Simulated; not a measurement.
## Structure relaxation of Tl3Sn

All numbers below come from DFT PBE, scalar-relativistic, plane waves, PAW. Cutoff 420 eV, Γ-centred k mesh, Gaussian smearing, no spin polarisation in the final step.

A relaxed cell is given with its space group left out.

```
CELL_PARAMETERS angstrom
6.27590 0.00000 0.00000
0.00000 6.27590 0.00000
0.00000 0.00000 6.27590
ATOMIC_POSITIONS crystal
Tl 0.00000 0.50000 0.25000
Tl 0.00000 0.50000 0.75000
Tl 0.25000 0.00000 0.50000
Tl 0.75000 0.00000 0.50000
Tl 0.50000 0.75000 0.00000
Tl 0.50000 0.25000 0.00000
Sn 0.00000 0.00000 0.00000
Sn 0.50000 0.50000 0.50000
```

The zero of energy is the elements' standard structures at the same level; no fitted shifts are applied.

**Question.** What space group does it have?

**Answer.** Pm-3n (No. 223). Conventional cell: a = 6.276 Å. Around Tl lie 2 Tl at 3.14 Å, 4 Sn at 3.51 Å and 8 Tl at 3.84 Å; Sn is coordinated by 12 Tl at 3.51 Å.

**Question.** What is its formation energy per atom?

**Answer.** 0.04 eV/atom.

**Question.** Is it a metal?

**Answer.** Yes, bands cross the Fermi level on the 6×6×6 mesh.

The final run used a 6×6×6 mesh on its 8-atom cell and 0.10 eV smearing. Spin–orbit coupling is left out. The cell came from a trial start, so Tl3Sn may not exist in this structure.

Cost: 4 runs of about 7.7 core-minutes in all, on Arm Neoverse V1 (shared hosts).